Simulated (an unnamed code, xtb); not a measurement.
C5H5Cl: which of two isomers lies lower

Structure a: `ClC1=CC=CC1`, a singlet. Structure b: `C=C(Cl)C#CC`, a singlet. Both are isolated molecules in the gas phase, relaxed with B3LYP-D3(BJ)/def2-SVP.

Problem. Which of the two would you expect CCSD(T)/def2-SVP + ΔMP2/def2-TZVPP electronic energies to favour?

Solution. Structure a; the calculation gives E(b) − E(a) = +29.7 kcal/mol.

How the difference moves with the method:

```csv
level,geometry,E(b) − E(a) (kcal/mol),departure from the last row (kcal/mol),"job, with rough time for the two"
GFN2-xTB,GFN2-xTB,+31.1,+1.4,optimisation
HF/STO-3G,GFN2-xTB,+39.3,+9.6,"single point, 0.59 s"
r2SCAN-D4/def2-SVP,GFN2-xTB,+33.1,+3.4,"single point, 3.6 s"
B3LYP-D3(BJ)/def2-SVP,B3LYP-D3(BJ)/def2-SVP,+29.8,+0.1,"optimisation, 38 s"
HF/def2-SVP,B3LYP-D3(BJ)/def2-SVP,+26.9,−2.8,part of the CCSD(T) run
MP2/def2-SVP,B3LYP-D3(BJ)/def2-SVP,+30.1,+0.4,part of the CCSD(T) run
CCSD(T)/def2-SVP,B3LYP-D3(BJ)/def2-SVP,+29.8,+0.1,single point
CCSD(T)/def2-SVP + ΔMP2/def2-TZVPP,B3LYP-D3(BJ)/def2-SVP,+29.7,,"single point, 41 s"
```

As drawn, b has 1 C≡C in place of 1 C=C, 1 C–C. Structure a has a 5-membered ring, b no ring.

None of the levels shown reverses the order. The largest departure from CCSD(T)/def2-SVP + ΔMP2/def2-TZVPP is that of HF/STO-3G, 9.6 kcal/mol. A small imaginary or near-zero mode remains, so no thermal terms are given. The last row adds to CCSD(T) the change of the MP2 difference between the two basis sets, here −0.1 kcal/mol.

The correlated steps freeze 10 core orbitals. Programs: unnamed code, xtb 6.7.1; the last row on 2 threads of Intel(R) Xeon(R) Processor @ 2.70GHz on a shared host.

Wall-clock times with 11 atoms in the input: unnamed code (10 runs), 0.29 to 23 s each. They ran on 2 threads of Intel Xeon at 2.7 GHz. The times give a sense of scale. The machines were shared, and the unnamed code was a development build.
